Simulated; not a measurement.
# Abstraction of F: CClF3 + C3H5 → CClF2 + C3H5F

Species: CClF3 `FC(F)(F)Cl`, singlet; C3H5 (cyclopropyl) `[CH]1CC1`, doublet; CClF2 (chlorodifluoromethyl radical) `F[C](F)Cl`, doublet; C3H5F `FC1CC1`, singlet. A radical takes F: the energy is the difference in strength between two C–F bonds in different surroundings.

Shapes, held fixed at every level: PBE0-D4/def2-TZVP. Programs: an electronic-structure code. The zero-point and thermal change to 298 K, harmonic and unscaled (PBE0-D4/def2-TZVP), is +5.3 kJ/mol.

| level | kind | ΔH(298 K) (kJ/mol) | less CCSD(T)/CBS estimate | core time (sum over the molecules) |
| --- | --- | --- | --- | --- |
| HF/def2-SVP | Hartree–Fock | +27.4 | +12.8 | – |
| B3LYP-D4/def2-TZVPP | global hybrid | +4.9 | -9.7 | 20 s |
| BHLYP-D4/def2-TZVPP | global hybrid | +11.2 | -3.4 | 16 s |
| r2SCAN0-D4/def2-TZVPP | global hybrid | +18.3 | +3.7 | 25 s |
| wB97X-V/def2-TZVPP | range-separated hybrid | +9.3 | -5.3 | 40 s |
| CCSD(T)/def2-SVP | coupled cluster or CI | +26.3 | +11.7 | 15 s |
| CCSD/def2-SVP | coupled cluster or CI | +26.3 | +11.7 | – |
| CCSD(T)/CBS estimate | coupled cluster or CI | +14.6 | 0.0 | 4.7 min |

The highest level, CCSD(T)/CBS estimate, gives ΔH(298 K) = +14.6 kJ/mol; the levels span +4.9 to +27.4. The column of differences is taken from that level and isn't an error. No measured value is set beside it here. Open shells run unrestricted unless RO is named. The CBS estimate extrapolates MP2 from def2-TZVPP and def2-QZVPP and adds CCSD(T) − MP2 in the triple-zeta set, cores frozen. Core time is wall time times threads, on shared x86 and Arm servers, and rough.

Cost: 24 of the runs behind this (inputs of 4 to 9 atoms) needed 1 to 61 s of wall time each (median 2.7 s), on 2 threads (processor not recorded). Among them: CCSD(T)/def2-SVP single point (4 runs), 1 to 2.7 s each; B3LYP-D4/def2-TZVPP single point (4 runs), 1.8 to 3.5 s each; r2SCAN0-D4/def2-TZVPP single point (4 runs), 2.2 to 4.4 s each; PBE0-D4/def2-TZVP vibrational analysis (4 runs), 26 to 61 s each. Each time covers all that its run computed. The program was a development build.
